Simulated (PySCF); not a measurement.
**One shape, several levels: C2HF (fluoroacetylene)**

We compute a comparison of 6 runs (HF/STO-3G, B3LYP/6-31G*, B2PLYP/cc-pVTZ, B3LYP/cc-pVTZ, M06-2X/cc-pVTZ, wB97M-V/cc-pVTZ) of C2HF (fluoroacetylene). The job is set up through a Python script.

The calculation is run with PySCF 2.14.0.

1 further run of the same task is left out (set aside as unsound or not needed).

### Step 1. The molecule

The species is C2HF (4 atoms), meant as a singlet with charge 0. SMILES: `C#CF`. The coordinates come from a PBE0-D4/def2-TZVP relaxation.

Bond lengths: C1–C2 1.192 Å, C2–F3 1.270 Å, C1–H4 1.063 Å. Angles: C1–C2–F3 180.0°, C2–C1–H4 180.0°.

### Step 2. The energy at HF/STO-3G (run 1)

Contents of mol.xyz:

```xyz
4
C2HF
C     -0.361030     0.453110    -0.290220
C      0.303270    -0.380840     0.243810
F      1.010600    -1.269010     0.812300
H     -0.952830     1.196740    -0.765890
```

Contents of input.py:

```python
# C#CF
from pyscf import gto

mol = gto.Mole()
mol.atom = 'mol.xyz'
mol.max_memory = 1860
mol.verbose = 3
mol.charge = 0
mol.basis = 'sto-3g'
mol.build()

mf = mol.RHF()
mf.conv_tol = 1e-10
mf.kernel()
if not mf.converged:
    mf = mf.newton().run(mf.mo_coeff, mf.mo_occ)

energy = mf.e_tot
print('Final energy', energy)
```

Started as:

```bash
OMP_NUM_THREADS=1 python input.py
```

Log:

```text
converged SCF energy = -173.302497560074
Final energy -173.3024975600744
```

Wall time 0.72 s (1 thread of Arm Neoverse V1, shared host); peak memory 0.12 GiB.

### Step 3. The energy at B3LYP/6-31G(d) (spherical functions) (run 2)

Contents of input.xyz:

```xyz
4

C     -0.361030     0.453110    -0.290220
C      0.303270    -0.380840     0.243810
F      1.010600    -1.269010     0.812300
H     -0.952830     1.196740    -0.765890
```

Contents of input.py:

```python
# C#CF
from pyscf import gto, dft

system = gto.M(
    atom='input.xyz',
    charge=0,
    verbose=3,
    basis='6-31g*',
    max_memory=1860,
)

ks = dft.RKS(system, xc='b3lyp')
ks.grids.level = 5
ks.conv_tol = 1e-10
ks.kernel()
if not ks.converged:
    ks = ks.newton().run(ks.mo_coeff, ks.mo_occ)

energy = ks.e_tot
print('Final energy', energy)
```

Started as:

```bash
OMP_NUM_THREADS=1 python input.py
```

Log:

```text
converged SCF energy = -176.533508464734
Final energy -176.53350846473444
```

It took 4.2 s on 1 thread of Arm Neoverse V1, shared host; peak memory 0.26 GiB.

Run 3 isn't shown in full; the table further down has it.

### Step 4. A single-point energy at B3LYP/cc-pVTZ (run 4)

Contents of input.py:

```python
# C#CF
from pyscf import gto, dft

molecule = gto.M(
    atom=[
    ('C', (-0.361030, 0.453110, -0.290220)),
    ('C', (0.303270, -0.380840, 0.243810)),
    ('F', (1.010600, -1.269010, 0.812300)),
    ('H', (-0.952830, 1.196740, -0.765890)),
],
    basis='cc-pvtz',
    verbose=3,
    max_memory=1860,
    charge=0,
)

mf = dft.RKS(molecule)
mf.xc = 'b3lyp'
mf.conv_tol = 1e-10
mf.grids.level = 5
mf.kernel()
if not mf.converged:
    mf = mf.newton().run(mf.mo_coeff, mf.mo_occ)

energy = mf.e_tot
print('Final energy', energy)
```

Started as:

```bash
OMP_NUM_THREADS=1 python input.py
```

Log:

```text
converged SCF energy = -176.614234741995
Final energy -176.6142347419949
```

Run time: 11 s. Hardware: 1 thread of Arm Neoverse V1, shared host; peak memory 0.51 GiB.

Run 5 isn't shown in full; the table further down has it.

### Step 5. The energy at wB97M-V/cc-pVTZ (run 6)

Contents of input.py:

```python
from pyscf import gto, dft

mol = gto.Mole()
mol.atom = '''
C     -0.682248     0.856254    -0.548436
C      0.573097    -0.719683     0.460734
F      1.909757    -2.398081     1.535025
H     -1.800588     2.261511    -1.447322
'''
mol.verbose = 3
mol.max_memory = 1860
mol.spin = 0
mol.charge = 0
mol.basis = 'cc-pvtz'
mol.unit = 'bohr'
mol.build()

ks = dft.RKS(mol, xc='wb97m-v')
ks.conv_tol = 1e-10
ks.nlcgrids.level = 1
ks.grids.level = 5
ks.kernel()
if not ks.converged:
    ks = ks.newton().run(ks.mo_coeff, ks.mo_occ)

e_tot = ks.e_tot
print('E(%s) = %.9f' % ('WB97M-V', e_tot))
```

Started as:

```bash
OMP_NUM_THREADS=1 python input.py
```

Log:

```text
converged SCF energy = -176.558142956469
E(WB97M-V) = -176.558142956
```

It took 45 s on 1 thread of Arm Neoverse V1, shared host; peak memory 0.57 GiB.

### Step 6. All runs side by side

```
run                               level  integration grid  frozen core orbitals  energy (Eh)  dipole moment (D)  HOMO energy (eV)  LUMO energy (eV)  wall time
  1                           HF/STO-3G                 –                     –  -173.302498               0.49             -9.02             11.02     0.72 s
  2  B3LYP/6-31G* (spherical functions)                 5                     –  -176.533508               0.47             -7.60              2.09      4.2 s
  3                      B2PLYP/cc-pVTZ                 5                     3  -176.494203               0.68             -9.42              2.54       13 s
  4                       B3LYP/cc-pVTZ                 5                     –  -176.614235               0.53             -8.02              1.13       11 s
  5                      M06-2X/cc-pVTZ                 5                     –  -176.550590               0.66             -9.68              2.20       26 s
  6                     wB97M-V/cc-pVTZ                 5                     –  -176.558143               0.52            -10.56              3.10       45 s
```

### Step 7. Summary of results

| quantity | value |
| --- | --- |
| run 6: total energy | -176.55814 Eh |
| run 6: dipole moment | 0.52 D |
| run 6: HOMO energy | -10.56 eV |
| run 6: LUMO energy | 3.10 eV |
| run 6: HOMO–LUMO gap | 13.66 eV |

The dipole moment (its size) runs from 0.47 D (B3LYP/6-31G*) to 0.68 D (B2PLYP/cc-pVTZ). The two ends differ in method and basis. A double hybrid's value is that of its SCF part. The HOMO–LUMO gap runs from 9.15 eV (B3LYP/cc-pVTZ) to 20.04 eV (HF/STO-3G). Totals of different functionals can't be ranked against each other. In run 1 the basis is minimal, so the values are rough. All runs together took 1.7 min, the longest 45 s.
